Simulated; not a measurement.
`CC#CCC` + CH₃OH → `CC#COC` + `CC`  (substitution at a C–C bond)

Isolated molecules relaxed with PBE0-D4/def2-TZVP; ΔE leaves out vibrations. CCSD(T)/CBS adds triple-zeta CCSD(T) − MP2 to the extrapolated MP2 energy (def2 sets, frozen cores). This one scheme is used for every species.

| species | MP2/def2-QZVPP energy (Eh) |
| --- | --- |
| `CC#CCC` | -194.90469 |
| CH₃OH | -115.55941 |
| `CC#COC` | -230.77864 |
| `CC` | -79.65753 |

Work out ΔE.

ΔE = (-230.77864) + (-79.65753) − (-194.90469) − (-115.55941) = 0.02793 Eh = +0.76 eV. CCSD(T)/CBS gives +0.73 eV.

Largest T1 diagnostic among the species: 0.012.

From PBE to PBE0 (25 % exact exchange), in def2-TZVPP and without D4, ΔE moves by +0.05 eV. In def2-TZVPP, CCSD(T) changes the Hartree–Fock value by +0.05 eV (the triples alone add −0.01 eV) and MP2 changes it by +0.10 eV.

Wall times of runs on species here: CCSD(T)/def2-QZVPP single point (2 runs), 87 s to 4.8 min each. They ran on 2 threads (processor not recorded). Development build of the program.
